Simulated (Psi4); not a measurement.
# H3NO (hydroxylamine): B3LYP/aug-cc-pVDZ (sweep point 8)

Aim: the vertical singlet–triplet gap of H3NO (hydroxylamine) at B3LYP/aug-cc-pVDZ (sweep point 8), from 2 runs. The job is set up through a Python script.

The calculation is run with Psi4 1.11.

4 further runs of the same task are left out: 4 set aside as unsound or not needed.

**1. The structure to begin with**

H3NO: 5 atoms, total charge 0, spin state singlet. As SMILES, `NO`. The shape is that of a GFN2-xTB optimisation. This is one conformer, not always the lowest.

Bond lengths: N1–O2 1.432 Å, N1–H3 1.020 Å, N1–H4 1.020 Å, O2–H5 0.966 Å. Angles: N1–O2–H5 105.0°, O2–N1–H3 105.6°, O2–N1–H4 105.6°, H3–N1–H4 107.4°.

**2. The energy at B3LYP/aug-cc-pVDZ (sweep point 8)**

Contents of calc.py:

```python
import psi4

psi4.set_memory('1600 MB')
psi4.set_num_threads(1)
psi4.set_output_file('output.dat', False)

m = psi4.geometry("""
N     -0.178910    -0.366440    -0.312920
O      0.371730     0.674250     0.501760
H     -0.161770    -1.206140     0.265260
H     -1.156690    -0.114310    -0.454620
H      1.125640     1.012630     0.000530
units angstrom
symmetry c1
""")

psi4.set_options({
    'basis': 'aug-cc-pVDZ',
    'reference': 'rks',
    'puream': True,
    'scf_type': 'pk',
    'dft_radial_points': 250,
    'dft_spherical_points': 1202,
})

result = psi4.energy('b3lyp', molecule=m)
print(f'total energy {result:.8f} hartree = {result * 27.211386:.5f} eV')
```

Run with:

```console
$ python calc.py
```

output.dat:

```text
[...]
  Running in c1 symmetry.
[...]
  Nuclear repulsion =   39.301944041809605
[...]
  Multiplicity = 1
[...]
  Nalpha       = 9
  Nbeta        = 9
[...]
    Number of basis functions: 73
[...]
   @RKS iter   1:  -131.54719169489633   -2.87532e-01   9.17825e-03 DIIS/ADIIS
[...]
   @RKS iter   7:  -131.74448936461411   -3.21927e-07   5.64609e-07 DIIS
[...]
    Orbital Energies [Eh]
    ---------------------
    Doubly Occupied:
       1A    -19.180472     2A    -14.375676     3A     -1.066016
       4A     -0.812558     5A     -0.512226     6A     -0.510583
       7A     -0.444091     8A     -0.304587     9A     -0.266649
[...]
  @RKS Final Energy:  -131.74448936461411
   => Energetics <=
    Nuclear Repulsion Energy =             39.3019440418096053
    One-Electron Energy =                -257.5167809076282879
    Two-Electron Energy =                  99.8771510020039557
    DFT Exchange-Correlation Energy =     -13.4068035007993807
    Empirical Dispersion Energy =           0.0000000000000000
    VV10 Nonlocal Energy =                  0.0000000000000000
    Total Energy =                       -131.7444893646141111
[...]
 Multipole Moments:
 ------------------------------------------------------------------------------------
     Multipole            Electronic (a.u.)      Nuclear  (a.u.)        Total (a.u.)
 ------------------------------------------------------------------------------------
 L = 1.  Multiply by 2.5417464519 to convert [e a0] to [Debye]
 Dipole X            :          0.3561429           -0.4551173           -0.0989745
 Dipole Y            :          0.5690803           -0.7396386           -0.1705582
 Dipole Z            :          0.3634604           -0.4680293           -0.1045689
 Magnitude           :                                                    0.2232055
[...]
```

Standard output:

```text
total energy -131.74448936 hartree = -3584.95015 eV
```

Run time: 31 s. Hardware: 1 thread of Intel Xeon Platinum 8488C (Sapphire Rapids), shared host; peak memory 1.2 GiB.

**3. The triplet**

Contents of run.py:

```python
import psi4

psi4.set_memory(1600000000)
psi4.set_num_threads(1)
psi4.core.set_output_file('run.log', False)

mol = psi4.geometry("""
0 3
N     -0.178910    -0.366440    -0.312920
O      0.371730     0.674250     0.501760
H     -0.161770    -1.206140     0.265260
H     -1.156690    -0.114310    -0.454620
H      1.125640     1.012630     0.000530
units angstrom
symmetry c1
""")

options = {'basis': 'aug-cc-pVDZ', 'reference': 'uks', 'puream': True, 'scf_type': 'pk', 'dft_radial_points': 250, 'dft_spherical_points': 1202, 'maxiter': 150}
psi4.set_options(options)

e, wfn = psi4.energy('B3LYP', molecule=mol, return_wfn=True)
print(f'total energy {e:.8f} hartree = {e * 27.211386:.5f} eV')
```

Run with:

```console
$ python run.py
```

run.log:

```text
[...]
  Running in c1 symmetry.
[...]
  Nuclear repulsion =   39.301944041809605
[...]
  Multiplicity = 3
[...]
  Nalpha       = 10
  Nbeta        = 8
[...]
    Number of basis functions: 73
[...]
   @UKS iter   1:  -131.27977840864594   -2.01185e-02   9.92517e-03 DIIS/ADIIS
[...]
   @UKS iter  13:  -131.52710546664849   -1.56519e-08   3.50799e-07 DIIS
[...]
   @S^2 Observed:                2.005023787E+00
[...]
    Orbital Energies [Eh]
    ---------------------
    Alpha Occupied:
       1A    -19.229994     2A    -14.504243     3A     -1.143316
       4A     -0.914781     5A     -0.604473     6A     -0.589791
       7A     -0.548982     8A     -0.414357     9A     -0.363849
      10A     -0.088551
    Alpha Virtual:
      11A     -0.048845    12A     -0.002195    13A      0.005272
      14A      0.054138    15A      0.071991    16A      0.089421
      17A      0.100771    18A      0.105452    19A      0.119081
      20A      0.119712    21A      0.131795    22A      0.152430
      23A      0.235891    24A      0.274280    25A      0.275130
[...]
  @UKS Final Energy:  -131.52710546664849
   => Energetics <=
    Nuclear Repulsion Energy =             39.3019440418096053
    One-Electron Energy =                -256.0487805104338577
    Two-Electron Energy =                  98.5491644231638020
    DFT Exchange-Correlation Energy =     -13.3294334211880354
    Empirical Dispersion Energy =           0.0000000000000000
    VV10 Nonlocal Energy =                  0.0000000000000000
    Total Energy =                       -131.5271054666484929
[...]
 Multipole Moments:
 ------------------------------------------------------------------------------------
     Multipole            Electronic (a.u.)      Nuclear  (a.u.)        Total (a.u.)
 ------------------------------------------------------------------------------------
 L = 1.  Multiply by 2.5417464519 to convert [e a0] to [Debye]
 Dipole X            :          0.4341708           -0.4551173           -0.0209465
 Dipole Y            :          0.6424869           -0.7396386           -0.0971517
 Dipole Z            :          0.3637834           -0.4680293           -0.1042459
 Magnitude           :                                                    0.1440292
[...]
```

Standard output:

```text
total energy -131.52710547 hartree = -3579.03484 eV
```

Run time: 79 s. Hardware: 1 thread of Intel Xeon Platinum 8488C (Sapphire Rapids), shared host; peak memory 1.2 GiB.

**4. Results**

Level: B3LYP/aug-cc-pVDZ (sweep point 8).

| quantity | value |
| --- | --- |
| singlet: total energy | -131.74449 Eh |
| singlet: dipole moment | 0.57 D |
| singlet: HOMO energy | -7.26 eV |
| singlet: LUMO energy | -0.39 eV |
| singlet: HOMO–LUMO gap | 6.87 eV |
| triplet: total energy | -131.52711 Eh |
| triplet: dipole moment | 0.37 D |
| triplet: HOMO energy (highest over α and β) | -2.41 eV |
| triplet: ⟨S²⟩ | 2.005 |
| vertical energy of the triplet above the singlet | 5.915 eV |

**Reading.** At this shape the triplet lies 5.92 eV (136 kcal/mol) above the singlet.
